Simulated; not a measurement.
A run for the program: R-wB97M-V/def2-TZVPPD on CH6Si (SMILES C[SiH3]) with ghost functions, monomers drawn apart or pushed together. Files ending in .json are basis or fitting sets from the Basis Set Exchange.

Input:
```yaml
crystal:
  periodic: [false, false, false]
  atoms:
    - {symbol: C, position_ang: [-1.25049446, 0.45972457, 2.89547553]}
    - {symbol: Si, position_ang: [0.24726093, -0.59814636, 3.25881604]}
    - {symbol: H, position_ang: [-0.95390249, 1.46891216, 2.60617389]}
    - {symbol: H, position_ang: [-1.89087330, 0.53030908, 3.77651158]}
    - {symbol: H, position_ang: [-1.83741920, 0.03685661, 2.07886647]}
    - {symbol: H, position_ang: [1.12112033, -0.69114807, 2.04863644]}
    - {symbol: H, position_ang: [-0.12732349, -1.98581742, 3.61306337]}
    - {symbol: H, position_ang: [1.08324650, -0.02325631, 4.33679451]}
basis:
  gaussian:
    orbitals: def2-TZVPPD.json
    ghost_atoms:
      - {symbol: F, position_ang: [0.46224565, 0.63421046, -0.36073181]}
      - {symbol: H, position_ang: [0.76977426, 0.16002728, 0.38073523]}
hamiltonian:
  xc: {name: wB97M-V}
scf: {lower_state_search: off}
```

Task: Give the final energy of this run.

Result: -331.1672 hartree.

Task: How many basis functions does it have, and what does it roughly cost on one machine?

Result: 244 functions; roughly 13 core-seconds.
